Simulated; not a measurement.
We consider rock-salt MgSe, described by B3LYP (VWN-RPA form) (PAW).

Settings: plane-wave cutoff 460 eV, 8×8×8 k mesh, Fermi–Dirac smearing 0.01 eV, scalar-relativistic PAW data made under PBE.

The cell has the measured lattice: a = b = c = 5.4600 Å, α = β = γ = 90.00°.

Q: Estimate the band gap, smallest direct gap on the k points sampled and width of the whole s-p valence band that the calculation returns.

A: 
- band gap: 3.11 eV (on the SCF k mesh) (indirect)
- smallest direct gap on the k points sampled: 4.02 eV
- width of the whole s-p valence band: 13.93 eV

Note: cell and atoms aren't relaxed at this level (pressure 2.4 GPa).

Spin–orbit coupling is not included.

Static lattice: no zero-point or thermal effects.

Cost on a shared machine: around 90 core-seconds (rough).

The program is a quantum-chemistry and plane-wave code.
